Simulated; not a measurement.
Debugging a rigid scan of one bond length of H₅NSi, SMILES N[SiH3] (the DFT code, driven from Python).

`scan_h5nsi.py`:
```python
'''Stretching a bond of H5NSi, the rest held rigid.'''

import dft as az
import numpy as np

mol = (
    az.Crystal.molecule()
    .atom('N', [-0.0191, -1.1153, -0.1074])
    .atom('Si', [0.1445, 0.608, -0.1519])
    .atom('H', [-1.0939, -1.2741, -0.0765])
    .atom('H', [0.4206, -1.4305, 0.7277])
    .atom('H', [-0.5316, 1.1237, -1.3713])
    .atom('H', [-0.4866, 1.1383, 1.0795])
    .atom('H', [1.6274, 0.8819, -0.1458])
)

symbols = [site.symbol for site in mol.cartesian_sites]
start = np.array([site.position_ang for site in mol.cartesian_sites])
axis = (start[5] - start[1]) / np.linalg.norm(start[5] - start[1])
moving = [5]
lengths, energies = [1.26, 1.36, 1.48, 1.63, 1.85, 2.22, 2.67, 3.26], []
for length in lengths:
    xyz = start.copy()
    xyz[moving] += (length - np.linalg.norm(start[5] - start[1])) * axis
    point = az.Crystal.molecule()
    for symbol, place in zip(symbols, xyz):
        point = point.atom(symbol, place.tolist())
    calc = (
        point.calculation()
        .basis(gaussian='cc-pVDZ')  # the orbital basis, by name
        .functional('r2scan', dispersion='d3bj')
        .hubbard('N', 'p', u_eff=4.0)
    )
    r = calc.run().report
    energies.append(r['free_energy_ev'])
    print(f'r = {length:6.3f} A  E = {energies[-1]:.5f} eV  <S^2> = {abs(r["mean_field"]["state"]["spin_squared"]):.3f}')

print('energy above the lowest point (eV):', [round(e - min(energies), 3) for e in energies])
```

Output of `python scan_h5nsi.py`:
```text
Traceback (most recent call last):
  File "scan_h5nsi.py", line 34, in <module>
    r = calc.run().report
        ~~~~~~~~^^
  ...
dft.RefusalError: invalid value for `basis.gaussian`: such a run doesn't read hamiltonian.hubbard; remove what it names
```
(Library frames cut from the traceback.)

Find the fault and give the corrected script.

The fault: a Hubbard U isn't read in a Gaussian basis. The change:

```diff
--- before
+++ after
@@ -31,3 +31,2 @@
         .functional('r2scan', dispersion='d3bj')
-        .hubbard('N', 'p', u_eff=4.0)
     )
```

With that change:

Running `python scan_h5nsi.py` prints:
```text
DeckWarning: the engine holds no damping parameters fitted to this dispersion correction and functional, so the run takes those fitted to r2scan beside the three-body term, which d3bj leaves out (hamiltonian.dispersion, under Limitations)
r =  1.260 A  E = -9446.62070 eV  <S^2> = 0.000
r =  1.360 A  E = -9447.13344 eV  <S^2> = 0.000
r =  1.480 A  E = -9447.35339 eV  <S^2> = 0.000
r =  1.630 A  E = -9447.26153 eV  <S^2> = 0.000
r =  1.850 A  E = -9446.76980 eV  <S^2> = 0.000
r =  2.220 A  E = -9445.69484 eV  <S^2> = 0.000
r =  2.670 A  E = -9444.52820 eV  <S^2> = 0.000
r =  3.260 A  E = -9443.44677 eV  <S^2> = 0.000
energy above the lowest point (eV): [0.733, 0.22, 0.0, 0.092, 0.584, 1.659, 2.825, 3.907]
```
(Warnings from the package without file and line.)

Reading the output:
- Total energies depend on the basis set; only differences at equal settings carry meaning.
- The rest of the molecule is held rigid at a force-field or estimated start geometry, and the basis set is modest; single-reference methods fail as a bond breaks.
- The orbitals are restricted, so S² is zero by construction.
- Toward dissociation an unrestricted state can lie under the restricted one, by tenths of an eV for polar bonds under a functional and by 1 to 2 eV or more for others.
- A dispersion term here runs with damping parameters fitted for another variant or functional.
- Run time: 16 s on 1 thread of Arm Neoverse V1 (shared host), peak memory 0.18 GiB.
